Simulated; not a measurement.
Ideal-gas functions of C$_{4}$H$_{4}$O (`C=C1C=C1O`) at 600 K and 1 bar, from a frequency run at PBE0-D4/def2-TZVP.

Molar mass 68.08 g/mol, point group Cs (symmetry number 1), electronic degeneracy 1, moments of inertia 38.54, 123.803, 162.342 u Å². Harmonic wavenumbers (cm⁻¹, unscaled): 243, 309, 451, 505, 573, 701, 746, 758, 782, 877, 1043, 1077, 1215, 1333, 1457, 1716, 1940, 3173, 3261, 3301, 3835.

Use S(trans) = R[1.5 ln M + 2.5 ln T − 1.1517]; rotational temperatures θ = 24.2544 K / I; S(rot) = R[ln(√π/σ · √(T³/θAθBθC)) + 1.5]; for each mode x = 1.438777 ν̃/T, S = R[x/(eˣ − 1) − ln(1 − e⁻ˣ)] and H = RT x/(eˣ − 1); 1 cm⁻¹ = 0.0119627 kJ/mol; R = 8.31446 J/(mol·K).

By hand: the entropy, in J/(mol·K).

Translation 176.0. Rotation: θ = 0.6293, 0.1959, 0.1494 K, giving 113.6. Vibration, mode by mode: 12.92, 10.99, 8.06, 7.21, 6.30, 4.91, 4.51, 4.40, 4.21, 3.51, 2.57, 2.41, 1.85, 1.48, 1.17, 0.70, 0.45, 0.04, 0.03, 0.03, 0.01, in all 77.8. Electronic 0.0. Sum 367.4 J/(mol·K).

By hand: H − E and G − E in kJ/mol, counted from the electronic energy.

Zero-point energy ½ × 29296 × 0.0119627 = 175.2; thermal vibration 28.2; translation, rotation and pV give 4 RT = 20.0. H − E = 223.4 kJ/mol, and G − E = 223.4 − 600 × 367.4/1000 = 3.0 kJ/mol.

Vibration gives 21 % of the entropy. The sum counts one conformer and one mirror image; others add a mixing term.

Wall-clock times of runs on this molecule (9 atoms): PBE0-D4/def2-TZVP relaxation, 21 s; PBE0-D4/def2-TZVP vibrational analysis, 1.9 min. They ran on 2 threads of Arm Neoverse V2. The hosts were shared with other jobs. The program was a development build.
